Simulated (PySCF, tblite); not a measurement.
# C4H4N2: protonation, NMR shifts, part 2 of 2

tblite 0.8.0 and PySCF 2.14.0. Atoms count from 0. Earlier steps stand in the parts before.

## 12. Single point (C4H4N2): wB97X-D3(BJ)/def2-TZVP in benzonitrile

Geometry: PBE0-D3(BJ)/def2-SVP.

The job: settings as JSON, then the geometry in Å.

```
{"job": {"kind": "sp", "xc": "wB97X", "basis": "def2-TZVP", "d3": "d3bj", "grid": 2, "solvent": "benzonitrile"}, "charge": 0, "multiplicity": 1}
C     -1.136039     0.073216    -0.003816
C     -0.477205    -1.153823    -0.012825
N      0.850027    -1.244904    -0.013773
C      1.519744    -0.095683    -0.005505
N      1.001046     1.129011     0.003607
C     -0.327045     1.206891     0.004456
H     -2.225332     0.142404    -0.003124
H     -1.038391    -2.095913    -0.019576
H      2.614343    -0.165153    -0.006150
H     -0.764533     2.212422     0.011912
```

Output:

```text
final grid: 88304 points
cycle   1  E = -264.5280587458  dE = -1.106e-03  |g| = 2.474e-02  |ddm| = 1.762e-01
cycle   2  E = -264.5281682813  dE = -1.095e-04  |g| = 2.213e-02  |ddm| = 7.226e-02
cycle   3  E = -264.5282784703  dE = -1.102e-04  |g| = 3.747e-03  |ddm| = 1.526e-02
cycle   4  E = -264.5282886616  dE = -1.019e-05  |g| = 9.954e-04  |ddm| = 2.297e-02
cycle   5  E = -264.5282891952  dE = -5.336e-07  |g| = 4.149e-04  |ddm| = 4.536e-03
cycle   6  E = -264.5282892619  dE = -6.675e-08  |g| = 1.190e-04  |ddm| = 1.315e-03
cycle   7  E = -264.5282892733  dE = -1.141e-08  |g| = 6.188e-05  |ddm| = 5.204e-04
cycle   8  E = -264.5282892751  dE = -1.758e-09  |g| = 1.481e-05  |ddm| = 1.296e-04
converged SCF energy = -264.5282892751
```

It took 7 s on 1 thread of Intel Xeon 6975P-C, shared host; peak memory 0.81 GiB.

## 13. Single point (C₄H₅N₂+): wB97X-D3(BJ)/def2-TZVP in benzonitrile

Geometry: PBE0-D3(BJ)/def2-SVP.

The job: settings as JSON, then the geometry in Å.

```
{"job": {"kind": "sp", "xc": "wB97X", "basis": "def2-TZVP", "d3": "d3bj", "grid": 2, "solvent": "benzonitrile"}, "charge": 1, "multiplicity": 1}
C     -1.136401     0.069278    -0.007455
C     -0.518907    -1.165071     0.003644
N      0.827284    -1.203085     0.014021
C      1.566959    -0.074378     0.013792
N      1.022478     1.113352     0.003537
C     -0.309044     1.198926    -0.007070
H     -2.224540     0.150324    -0.016139
H     -1.050629    -2.119383     0.004584
H      2.656420    -0.188081     0.022632
H     -0.735413     2.208180    -0.015637
H      1.304979    -2.106550     0.022264
```

Output:

```text
final grid: 93680 points
cycle   1  E = -264.9715331870  dE = -1.744e-03  |g| = 3.805e-02  |ddm| = 2.029e-01
cycle   2  E = -264.9716311434  dE = -9.796e-05  |g| = 3.812e-02  |ddm| = 7.854e-02
cycle   3  E = -264.9719410899  dE = -3.099e-04  |g| = 4.232e-03  |ddm| = 2.161e-02
cycle   4  E = -264.9719526597  dE = -1.157e-05  |g| = 1.619e-03  |ddm| = 1.962e-02
cycle   5  E = -264.9719536246  dE = -9.650e-07  |g| = 4.873e-04  |ddm| = 4.184e-03
cycle   6  E = -264.9719537680  dE = -1.434e-07  |g| = 1.730e-04  |ddm| = 1.425e-03
cycle   7  E = -264.9719537987  dE = -3.064e-08  |g| = 5.870e-05  |ddm| = 6.364e-04
cycle   8  E = -264.9719538023  dE = -3.585e-09  |g| = 2.405e-05  |ddm| = 1.141e-04
converged SCF energy = -264.9719538023
```

Wall time 7.9 s (1 thread of Intel Xeon 6975P-C, shared host); peak memory 0.8 GiB.

## 14. Protonation: wB97X-D3(BJ)/def2-TZVP

This step combines the energies above: geometries from PBE0-D3(BJ)/def2-SVP, zero-point and thermal terms from PBE0-D3(BJ)/def2-SVP.

The job: settings as JSON, then the geometry in Å.

```
{"job": {"kind": "pa", "geom": {"xc": "PBE0", "basis": "def2-SVP", "d3": "d3bj", "grid": 1}, "hess": 1, "level": {"xc": "wB97X", "basis": "def2-TZVP", "d3": "d3bj", "solvents": ["benzonitrile"]}}, "charge": 0, "multiplicity": 1}
C     -1.136039     0.073216    -0.003816
C     -0.477205    -1.153823    -0.012825
N      0.850027    -1.244904    -0.013773
C      1.519744    -0.095683    -0.005505
N      1.001046     1.129011     0.003607
C     -0.327045     1.206891     0.004456
H     -2.225332     0.142404    -0.003124
H     -1.038391    -2.095913    -0.019576
H      2.614343    -0.165153    -0.006150
H     -0.764533     2.212422     0.011912
```

Output (the driver's rows laid out field by field):

```text
protonation site by site, wB97X-D3(BJ)/def2-TZVP // PBE0-D3(BJ)/def2-SVP

row 1
  formula                 C4H5N2
  charge                  1
  multiplicity            1
  smiles                  c1cnc[nH+]c1
  kept                    yes
  pieces                  1
  point_group             Cs
  atom                    2
  element                 N
  electronic              930.29
  enthalpy                900.63
  free_energy             870.57
  solution                benzonitrile 1105.13
  share_gas               1.0
  share_solution          benzonitrile 1.0
```

It took 4.4 min on 1 thread of Intel Xeon 6975P-C, shared host; peak memory 0.8 GiB.

Energy given off on adding a proton (kJ/mol, gas phase, 298 K for the thermal columns):

```
site       product  electronic  enthalpy  free energy
  N2  c1cnc[nH+]c1       930.3     900.6        870.6
```

Free energies in a continuum (kJ/mol, same sign; the bare proton is left unsolvated, so these are no solution acidities or basicities): benzonitrile: N2 1105.1.

## 15. NMR shifts: GIAO PBE0/pcSseg-1

Settings changed since step 14:

```diff
@@ -1,2 +1,2 @@
-{"job": {"kind": "pa", "geom": {"xc": "PBE0", "basis": "def2-SVP", "d3": "d3bj", "grid": 1}, "hess": 1, "level": {"xc": "wB97X", "basis": "def2-TZVP", "d3": "d3bj", "solvents": ["benzonitrile"]}}, "charge": 0, "multiplicity": 1}
+{"job": {"kind": "nmr", "xc": "PBE0", "basis": "pcSseg-1", "pop": false}, "charge": 0, "multiplicity": 1}
 C     -1.136039     0.073216    -0.003816
```

Method: GIAO PBE0/pcSseg-1 NMR shielding, non-relativistic, gas phase.

Output:

```text
coarse grid: 8952 points
cycle   1  E = -263.9216632742  dE =  1.064e+00  |g| = 3.433e-01  |ddm| = 3.000e+00
cycle   2  E = -263.9072010540  dE =  1.446e-02  |g| = 4.545e-01  |ddm| = 7.006e-01
cycle   3  E = -263.9497446728  dE = -4.254e-02  |g| = 5.335e-02  |ddm| = 3.456e-01
cycle   4  E = -263.9501417283  dE = -3.971e-04  |g| = 2.930e-02  |ddm| = 4.852e-02
cycle   5  E = -263.9503440157  dE = -2.023e-04  |g| = 9.083e-03  |ddm| = 3.299e-02
cycle   6  E = -263.9503656421  dE = -2.163e-05  |g| = 2.220e-03  |ddm| = 9.525e-03
cycle   7  E = -263.9503667914  dE = -1.149e-06  |g| = 4.210e-04  |ddm| = 1.935e-03
final grid: 88304 points
cycle   8  E = -263.9822944203  dE = -2.489e-05  |g| = 5.677e-03  |ddm| = 2.565e-02
cycle   9  E = -263.9822938082  dE =  6.121e-07  |g| = 6.156e-03  |ddm| = 1.126e-02
cycle  10  E = -263.9823023031  dE = -8.495e-06  |g| = 1.169e-03  |ddm| = 5.780e-03
cycle  11  E = -263.9823026147  dE = -3.116e-07  |g| = 2.722e-04  |ddm| = 1.058e-03
cycle  12  E = -263.9823026306  dE = -1.592e-08  |g| = 9.326e-05  |ddm| = 2.606e-04
cycle  13  E = -263.9823026324  dE = -1.783e-09  |g| = 2.534e-05  |ddm| = 7.450e-05
cycle  14  E = -263.9823026325  dE = -1.723e-10  |g| = 3.884e-06  |ddm| = 2.439e-05
converged SCF energy = -263.9823026325

GIAO shielding tensors (ppm)
atom      isotropic    diamagn.    paramagn.     s11        s22        s33       span
  0 C       57.690     259.830    -202.140    -61.648     61.246    173.471    235.120
  1 C       21.623     250.902    -229.279    -95.853     11.162    149.560    245.413
  2 N      -72.984     330.351    -403.334   -338.501   -170.442    289.993    628.494
  3 C       18.295     251.628    -233.333    -81.395     13.038    123.242    204.636
  4 N      -72.952     330.352    -403.304   -338.456   -170.406    290.007    628.462
  5 C       21.630     250.901    -229.271    -95.842     11.167    149.564    245.405
  6 H       24.140      31.385      -7.245     22.427     22.820     27.174      4.746
  7 H       22.444      29.406      -6.962     18.843     21.905     26.584      7.741
  8 H       21.846      28.499      -6.653     17.321     22.930     25.287      7.966
  9 H       22.444      29.403      -6.958     18.844     21.904     26.585      7.741
```

Wall time 5.6 s (1 thread of Intel Xeon 6975P-C, shared host); peak memory 0.6 GiB.

The references, computed at this level on geometries of the same kind, shield at (ppm): $^{1}$H TMS 31.27, $^{13}$C TMS 184.4, $^{15}$N NH3 265.7. Their shielding less the atom's gives the shift. The references are single molecules in the gas phase, so shifts against H2O, NH3, PH3, H3PO4 or CFCl3 are not on the usual liquid scales and can be off by tens of ppm. Atoms listed in one row are averaged.

```
 atoms                                              environment  σ (ppm)  δ (ppm)  δ scaled to CDCl3
    C3                 aromatic CH between two ring heteroatoms     18.3    166.1              160.8
C1, C5                      aromatic CH next to a ring nitrogen     21.6    162.8              157.6
    C0                                              aromatic CH     57.7    126.7              122.5
    H8  hydrogen on an aromatic CH between two ring heteroatoms    21.85     9.42               9.14
H7, H9       hydrogen on an aromatic CH next to a ring nitrogen    22.44     8.82               8.58
    H6                               hydrogen on an aromatic CH    24.14     7.13               6.97
N2, N4                              pyridine-type ring nitrogen    -73.0    338.6                  –
```

The scaled column applies a straight-line fit of computed shieldings to shifts measured in CDCl3 (root-mean-square error 0.21 ppm for H, 2.0 ppm for C).

Ring of atoms C0, C1, N2, C3, N4, C5: NICS(0) -6.1, NICS(1) -10.9, NICS(1)zz -27.9 ppm (means of both faces).

## 16. NMR shifts (C₄H₅N₂+): GIAO PBE0/pcSseg-1

The job: settings as JSON, then the geometry in Å.

```
{"job": {"kind": "nmr", "xc": "PBE0", "basis": "pcSseg-1", "pop": false}, "charge": 1, "multiplicity": 1}
C     -1.136401     0.069278    -0.007455
C     -0.518907    -1.165071     0.003644
N      0.827284    -1.203085     0.014021
C      1.566959    -0.074378     0.013792
N      1.022478     1.113352     0.003537
C     -0.309044     1.198926    -0.007070
H     -2.224540     0.150324    -0.016139
H     -1.050629    -2.119383     0.004584
H      2.656420    -0.188081     0.022632
H     -0.735413     2.208180    -0.015637
H      1.304979    -2.106550     0.022264
```

Level: GIAO PBE0/pcSseg-1 NMR shielding, non-relativistic, gas phase.

Output:

```text
coarse grid: 9568 points
cycle   1  E = -264.2555895150  dE =  1.426e+00  |g| = 4.011e-01  |ddm| = 3.054e+00
cycle   2  E = -264.1867063379  dE =  6.888e-02  |g| = 6.879e-01  |ddm| = 9.284e-01
cycle   3  E = -264.2990165504  dE = -1.123e-01  |g| = 8.218e-02  |ddm| = 5.586e-01
cycle   4  E = -264.3000628254  dE = -1.046e-03  |g| = 4.337e-02  |ddm| = 8.143e-02
cycle   5  E = -264.3005299789  dE = -4.672e-04  |g| = 1.004e-02  |ddm| = 4.170e-02
cycle   6  E = -264.3005541175  dE = -2.414e-05  |g| = 3.349e-03  |ddm| = 9.853e-03
cycle   7  E = -264.3005567752  dE = -2.658e-06  |g| = 8.678e-04  |ddm| = 2.913e-03
final grid: 93680 points
cycle   8  E = -264.3311417033  dE = -2.743e-05  |g| = 6.767e-03  |ddm| = 2.562e-02
cycle   9  E = -264.3311385026  dE =  3.201e-06  |g| = 8.071e-03  |ddm| = 1.134e-02
cycle  10  E = -264.3311523259  dE = -1.382e-05  |g| = 1.377e-03  |ddm| = 6.061e-03
cycle  11  E = -264.3311527760  dE = -4.502e-07  |g| = 2.694e-04  |ddm| = 1.176e-03
cycle  12  E = -264.3311527917  dE = -1.566e-08  |g| = 1.085e-04  |ddm| = 2.634e-04
cycle  13  E = -264.3311527941  dE = -2.444e-09  |g| = 2.456e-05  |ddm| = 7.899e-05
cycle  14  E = -264.3311527943  dE = -1.537e-10  |g| = 6.525e-06  |ddm| = 2.332e-05
converged SCF energy = -264.3311527943

GIAO shielding tensors (ppm)
atom      isotropic    diamagn.    paramagn.     s11        s22        s33       span
  0 C       52.835     257.962    -205.128    -58.762     36.062    181.203    239.965
  1 C       31.722     252.894    -221.173    -73.769      7.582    161.353    235.121
  2 N       56.985     330.966    -273.980   -105.336     58.838    217.454    322.790
  3 C       28.287     251.343    -223.056    -54.820      4.162    135.519    190.340
  4 N      -91.466     325.729    -417.195   -400.652   -173.183    299.436    700.088
  5 C        4.935     251.146    -246.211   -116.653    -24.247    155.707    272.360
  6 H       22.845      29.172      -6.327     20.235     22.336     25.964      5.730
  7 H       22.463      27.945      -5.482     18.417     23.408     25.564      7.147
  8 H       21.658      26.333      -4.675     16.941     22.264     25.768      8.827
  9 H       21.115      27.570      -6.455     17.773     20.128     25.443      7.670
 10 H       20.953      28.553      -7.599     15.555     22.712     24.593      9.039
```

Wall time 6.3 s (1 thread of Intel Xeon 6975P-C, shared host); peak memory 0.63 GiB.

The references, computed at this level on geometries of the same kind, shield at (ppm): $^{1}$H TMS 31.27, $^{13}$C TMS 184.4, $^{15}$N NH3 265.7. Their shielding less the atom's gives the shift. The references are single molecules in the gas phase, so shifts against H2O, NH3, PH3, H3PO4 or CFCl3 are not on the usual liquid scales and can be off by tens of ppm.

```
atoms                           environment  σ (ppm)  δ (ppm)
   C5              carbon bonded to C, N, H      4.9    179.5
   C3               carbon bonded to 2 N, H     28.3    156.1
   C1              carbon bonded to C, N, H     31.7    152.7
   C0               carbon bonded to 2 C, H     52.8    131.6
  H10  hydrogen on a nitrogen bonded to 2 C    20.95    10.31
   H9   hydrogen on a carbon bonded to C, N    21.11    10.15
   H8    hydrogen on a carbon bonded to 2 N    21.66     9.61
   H7   hydrogen on a carbon bonded to C, N    22.46     8.80
   H6    hydrogen on a carbon bonded to 2 C    22.84     8.42
   N4                nitrogen bonded to 2 C    -91.5    357.1
   N2             nitrogen bonded to 2 C, H     57.0    208.7
```

Ring of atoms C0, C1, N2, C3, N4, C5: NICS(0) -6.5, NICS(1) -10.1, NICS(1)zz -25.9 ppm (means of both faces).

## 17. Spectra of the species

The job: settings as JSON, then the geometry in Å.

```
{"job": {"kind": "pa", "geom": {"xc": "PBE0", "basis": "def2-SVP", "d3": "d3bj", "grid": 1}, "hess": 1, "level": {"xc": "wB97X", "basis": "def2-TZVP", "d3": "d3bj", "solvents": ["benzonitrile"]}, "spectra": true}, "charge": 0, "multiplicity": 1}
C     -1.136039     0.073216    -0.003816
C     -0.477205    -1.153823    -0.012825
N      0.850027    -1.244904    -0.013773
C      1.519744    -0.095683    -0.005505
N      1.001046     1.129011     0.003607
C     -0.327045     1.206891     0.004456
H     -2.225332     0.142404    -0.003124
H     -1.038391    -2.095913    -0.019576
H      2.614343    -0.165153    -0.006150
H     -0.764533     2.212422     0.011912
```

Output:

```text
nmr c1cncnc1 +0: GIAO PBE0/pcSseg-1 NMR shielding, non-relativistic, gas phase
nmr c1cnc[nH+]c1 +1: GIAO PBE0/pcSseg-1 NMR shielding, non-relativistic, gas phase
```

It took 12 s on 1 thread of Intel Xeon 6975P-C, shared host; peak memory 0.63 GiB.

This step only lists the spectra that were run on the species above.

## 18. Results

This closing draws on all 2 parts.

| quantity | value |
| --- | --- |
| strongest single infrared mode (GFN2-xTB) | 1566 cm⁻¹, 139 km/mol |
| zero-point energy (GFN2-xTB) | 46.3 kcal/mol |
| point group | C2v |
| rotational constants (main isotopes) | 6.30, 6.12, 3.10 GHz |
| proton affinity (−ΔH), N2 (wB97X-D3(BJ)/def2-TZVP) | 900.6 kJ/mol |
| $^{13}$C shifts against TMS (PBE0/pcSseg-1, means over atoms taken as alike) | 166.1, 162.8, 126.7 ppm |
| $^{1}$H shifts against TMS (PBE0/pcSseg-1, means over atoms taken as alike) | 9.42, 8.82, 7.13 ppm |
| $^{15}$N shifts against NH3 (PBE0/pcSseg-1, means over atoms taken as alike) | 338.6 ppm |

No mode is imaginary among the 24: a minimum at this level. The strongest single mode, at 1566 cm⁻¹, is carried by C3, C0, C5, C1. GFN2-xTB is a fitted tight-binding method: band positions and strengths are rough. Its intensities can rank the bands wrongly. Relaxing lowered the energy by 0.026 eV in 2 steps; the close pair that moved most is C3–H8, from 1.083 to 1.097 Å (PBE0/def2-SVP). The proton affinity (−ΔH) at N2 is 900.6 kJ/mol at wB97X-D3(BJ)/def2-TZVP; zero-point and thermal terms move it by -29.7 kJ/mol from the electronic value. At PBE0/pcSseg-1: The largest span, 628 ppm, is at N2, N4, where the paramagnetic term is -403 ppm. NICS(1)zz of -28 ppm above the planar ring from C0 marks a diatropic (aromatic) ring current.
